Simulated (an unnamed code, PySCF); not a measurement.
Cohesive energy (eV/atom) of solids drawn from the class of elemental solids other than molecular ones, at two levels: PBE (unnamed code, PySCF; the runs differ in potentials, basis or settings), and Hartree–Fock (unnamed code, PySCF; the runs differ in potentials, basis or settings).

```tsv
solid	PBE	Hartree–Fock
bcc Rb	0.77	?
fcc Sr	1.61	0.46
hcp Mg	1.50	0.42
fcc Ag	2.53	0.78
bcc Ba	1.88	0.42
α-phase Ga	2.63	1.14
diamond	7.72	5.36
fcc Cu	3.52	0.91
hcp Be	3.73	2.24
grey tin (α-Sn)	3.17	1.81
```

Problem. Estimate the withheld Hartree–Fock value from the other rows.

Solution. One way: carry over the typical difference. The differences Hartree–Fock − PBE of the other rows, in order: -2.61, -2.36, -1.75, -1.49, -1.49, -1.46, -1.36, -1.15, -1.08; median -1.49. bcc Rb: 0.77 + (-1.49) = -0.72 eV/atom; the run gives 0.06 eV/atom. The differences spread from -2.61 to -1.08, so such an estimate is rough. bcc Rb lies outside that spread: its PBE value is smaller than the typical shift, so the estimate comes out negative, which would mean an unbound solid. A constant shift fails for such weakly bound solids.

Over all 10 rows Hartree–Fock is the larger in 0.

The unnamed code's runs of these crystals have no spin polarisation.

Spin–orbit coupling is left out, also for the solids with elements from indium on (bcc Ba, grey tin (α-Sn)); its size isn't shown.

Free atoms are spin-polarised, in the lowest state found; at levels without +SOC their spin–orbit coupling is left out. The solid named is at each level's own relaxed cell; a reference phase can be a single point on another level's cell. Caveats: the cell is over a tenth larger than the published one (Hartree–Fock: bcc Rb, fcc Sr, fcc Ag, bcc Ba, fcc Cu), as Hartree–Fock leaves out the correlation that helps to bind these metals. The unnamed code's density-functional and Hartree–Fock values are scalar-relativistic unless marked +SOC, with PAW data made under PBE.
